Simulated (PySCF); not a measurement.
# C3H4F2 (SMILES C/C(F)=C\F): levels of theory compared

Aim: a comparison of 5 runs (HF/STO-3G, HF/def2-SVP, r2SCAN/STO-3G, B3LYP/6-31G*, PBE/def2-TZVP) of C3H4F2. Input form: a Python script.

The results are computed with PySCF 2.14.0.

### 1 The molecule

C3H4F2: 9 atoms, total charge 0, spin state singlet. SMILES: `C/C(F)=C\F`. Geometry: relaxed at PBE0-D4/def2-TZVP.

Bond lengths: C1–C2 1.476 Å, C2–F3 1.346 Å, C2–C4 1.323 Å, C4–F5 1.339 Å, C1–H6 1.089 Å, C1–H7 1.093 Å, C1–H8 1.093 Å, C4–H9 1.082 Å. Some angles: C1–C2–F3 114.4°, C1–C2–C4 128.4°, F3–C2–C4 117.1°, C2–C4–F5 120.9°, C2–C1–H6 110.3°, C2–C1–H7 110.4°, C2–C1–H8 110.3°, C2–C4–H9 124.5°, F5–C4–H9 114.6°, H6–C1–H7 109.0°.

### 2 Energy and forces at HF/STO-3G (run 1)

Contents of run.py:

```python
import pyscf.grad
from pyscf import gto, scf

mol = gto.Mole()
mol.atom = '''
C       -0.083600      -0.905600      -0.707100
C        0.463600       0.193800       0.110900
F        1.803900       0.306600       0.067200
C       -0.190800       1.061800       0.864700
F       -1.525900       1.018200       0.962800
H       -1.168900      -0.934100      -0.623300
H        0.324300      -1.864700      -0.376800
H        0.189000      -0.770100      -1.757300
H        0.276900       1.847900       1.441900
'''
mol.spin = 0
mol.verbose = 4
mol.basis = 'sto-3g'
mol.max_memory = 1860
mol.charge = 0
mol.build()

mf = scf.RHF(mol)
mf.conv_tol = 1e-10
mf.kernel()
if not mf.converged:
    mf = mf.newton().run(mf.mo_coeff, mf.mo_occ)

energy = mf.e_tot
print(f'total energy: {energy:.8f} hartree')
grad = mf.Gradients().kernel()
mf.analyze()
```

Run with:

```sh
$ OMP_NUM_THREADS=1 python run.py
```

Log:

```text
PySCF version 2.14.0

[... 64 lines left out ...]
total energy: -310.57168657 hartree
[... 20 lines left out ...]
MO #1   energy= -25.959878508045   occ= 2
[... 6 lines left out ...]
MO #8   energy= -1.01771004009672  occ= 2
[... 6 lines left out ...]
MO #15  energy= -0.533447670783334 occ= 2
[... 6 lines left out ...]
MO #22  energy= 0.521702921657354  occ= 0
[... 6 lines left out ...]
MO #29  energy= 1.01822544388876   occ= 0
[... 41 lines left out ...]
Dipole moment(X, Y, Z, Debye): -0.04129, -0.35788, -0.27996
```

Wall time 3.9 s (1 thread of Intel Xeon at 2.50GHz (Skylake/Cascade Lake), shared host); peak memory 0.12 GiB.

### 3 Energy and gradient at HF/def2-SVP (run 2)

Contents of run.py:

```python
from pyscf import gto, scf

system = gto.M(
    atom=[
    ('C', (-0.083600, -0.905600, -0.707100)),
    ('C', (0.463600, 0.193800, 0.110900)),
    ('F', (1.803900, 0.306600, 0.067200)),
    ('C', (-0.190800, 1.061800, 0.864700)),
    ('F', (-1.525900, 1.018200, 0.962800)),
    ('H', (-1.168900, -0.934100, -0.623300)),
    ('H', (0.324300, -1.864700, -0.376800)),
    ('H', (0.189000, -0.770100, -1.757300)),
    ('H', (0.276900, 1.847900, 1.441900)),
],
    max_memory=1860,
    basis='def2-svp',
    charge=0,
    verbose=4,
    spin=0,
)

myscf = scf.RHF(system)
myscf.conv_tol = 1e-10
myscf.kernel()
if not myscf.converged:
    myscf = myscf.newton().run(myscf.mo_coeff, myscf.mo_occ)

e_tot = myscf.e_tot
print('Final energy', e_tot)
grad = myscf.nuc_grad_method().kernel()
dip = myscf.dip_moment()
pop, q = myscf.mulliken_pop()
```

Run with:

```sh
$ OMP_NUM_THREADS=1 python run.py
```

Log:

```text
PySCF version 2.14.0

[... 65 lines left out ...]
converged SCF energy = -314.525027702259
Final energy -314.52502770225925
[... 11 lines left out ...]
Dipole moment(X, Y, Z, Debye): -0.09825, -0.54468, -0.42247
[... 100 lines left out ...]
charge of    8H =      0.07235
```

It took 16 s on 1 thread of Intel Xeon at 2.50GHz (Skylake/Cascade Lake), shared host; peak memory 0.18 GiB.

Runs 3 to 4 aren't shown in full; the table further down has their settings and results.

### 4 Energy and forces at PBE/def2-TZVP (run 5)

Contents of job.py:

```python
import pyscf.grad
from pyscf import gto, dft

mol = gto.M(
    atom='''
C     -0.157981    -1.711336    -1.336225
C      0.876077     0.366229     0.209571
F      3.408877     0.579390     0.126990
C     -0.360560     2.006511     1.634046
F     -2.883533     1.924119     1.819428
H     -2.208901    -1.765193    -1.177866
H      0.612838    -3.523772    -0.712049
H      0.357158    -1.455278    -3.320816
H      0.523265     3.492025     2.724796
''',
    unit='bohr',
    verbose=3,
    basis='def2-tzvp',
    max_memory=1860,
)

calc0 = dft.RKS(mol)
calc0.xc = 'pbe'
calc0.conv_tol = 1e-10
calc0.grids.level = 5
calc0.kernel()
if not calc0.converged:
    calc0 = calc0.newton().run(calc0.mo_coeff, calc0.mo_occ)

etot = calc0.e_tot
print('E = %.10f Eh' % etot)
grad = calc0.Gradients().kernel()
calc0.analyze()
```

Run with:

```sh
$ OMP_NUM_THREADS=1 python job.py
```

Log:

```text
converged SCF energy = -316.167197708113
[... 38 lines left out ...]
MO #29  energy= 0.170474233859165  occ= 0
[... 29 lines left out ...]
MO #59  energy= 0.905234892571339  occ= 0
[... 29 lines left out ...]
MO #89  energy= 2.1155379496859    occ= 0
[... 29 lines left out ...]
MO #119 energy= 3.13892360940297   occ= 0
[... 29 lines left out ...]
MO #149 energy= 5.1673658658838    occ= 0
[... 29 lines left out ...]
MO #179 energy= 56.76417628397     occ= 0
[... 10 lines left out ...]
Dipole moment(X, Y, Z, Debye): -0.12794, -0.53602, -0.41267
```

Wall time 4 min (1 thread of Intel Xeon at 2.50GHz (Skylake/Cascade Lake), shared host); peak memory 2.5 GiB.

### 5 The series

| run | level | integration grid | energy (Eh) | dipole moment (D) | HOMO energy (eV) | LUMO energy (eV) | wall time |
| --- | --- | --- | --- | --- | --- | --- | --- |
| 1 | HF/STO-3G | – | -310.571687 | 0.46 | -7.46 | 8.53 | 3.9 s |
| 2 | HF/def2-SVP | – | -314.525028 | 0.70 | -10.11 | 4.74 | 16 s |
| 3 | r2SCAN/STO-3G | 5 | -311.942875 | 0.39 | -2.39 | 3.29 | 32 s |
| 4 | B3LYP/6-31G* (spherical functions) | 5 | -316.363192 | 0.59 | -6.48 | 0.88 | 61 s |
| 5 | PBE/def2-TZVP | 5 | -316.167198 | 0.69 | -5.81 | -0.44 | 4 min |

### 6 What came out

| quantity | value |
| --- | --- |
| run 5: total energy | -316.16720 Eh |
| run 5: dipole moment | 0.69 D |
| run 5: HOMO energy | -5.81 eV |
| run 5: LUMO energy | -0.44 eV |
| run 5: HOMO–LUMO gap | 5.36 eV |
| run 5: largest force on an atom | 0.775 eV/Å |

**Reading.** The dipole moment (its size) runs from 0.39 D (r2SCAN/STO-3G) to 0.70 D (HF/def2-SVP). The two ends differ in method and basis. The HOMO–LUMO gap runs from 5.36 eV (PBE/def2-TZVP) to 15.99 eV (HF/STO-3G). Totals of different functionals can't be ranked against each other. In runs 1, 3 the basis is minimal, so the values are rough. All runs together took 5.9 min, the longest 4 min.
